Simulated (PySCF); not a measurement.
Predicted microwave data (PySCF, PBE0-D3(BJ)/def2-SVP geometry optimisation, gas phase) for one isomer of C5H13N:

```
Rotational constants : A = 6888, B = 1820, C = 1564 MHz
Dipole components    : |μa| = 0.27 D, |μb| = 0.65 D, |μc| = 0.60 D
Inertial defect      : -27.85 u·Å²
κ                    : -0.90
```

Question: Which structure is it? (One computed conformer of each.)
A. `[CH3:1][CH2:2][CH2:3][CH2:4][NH:5][CH3:6]` with C1–C2–C3–C4 179°, C2–C3–C4–N5 177°, C3–C4–N5–C6 180°
B. `[CH3:1][CH2:2][C@@H:3]([CH3:4])[CH2:5][NH2:6]` with C1–C2–C3–C4 167°, C2–C3–C5–N6 174°, C3–C5–N6–H 175° and -68° (2-methylbutylamine)
C. `CNC(C)(C)C` (N-methyl-tert-butylamine)
D. `[CH3:1][NH:2][CH2:3][CH:4]([CH3:5])[CH3:6]` with C1–N2–C3–C4 -178°, N2–C3–C4–C5 -175°

Answer: D. It is CNCC(C)C, a near-prolate asymmetric top, point group C1. The candidates at the same level (rigid rotor, commonest isotopes):

```tsv
SMILES	A (MHz)	B (MHz)	C (MHz)	μa (D)	μb (D)	μc (D)	Δ (u·Å²)	point group	rotor
CNC(C)(C)C	4372	2641	2632	0.02	0.03	0.80	-114.91	–	–
CCCCNC	15812	1182	1142	0.02	0.16	0.81	-16.84	–	near-prolate asymmetric top
CNCC(C)C	6888	1820	1564	0.27	0.65	0.60	-27.85	C1	near-prolate asymmetric top
CC[C@@H](C)CN	4823	2258	1693	0.23	1.33	0.17	-30.03	C1	asymmetric top
```

`CNC(C)(C)C` has C 68 % too high; `CCCCNC` has A 130 % too high; `CC[C@@H](C)CN` has A 30 % too low. No structure here is proved a minimum.

Cost: 4 timed runs behind this (PBE0-D3(BJ)/def2-SVP geometry optimisation; inputs of 19 atoms) took 30 to 68 s of wall time each, on one thread of Arm Neoverse V1 or Arm Neoverse V2. The hosts were shared with other jobs.
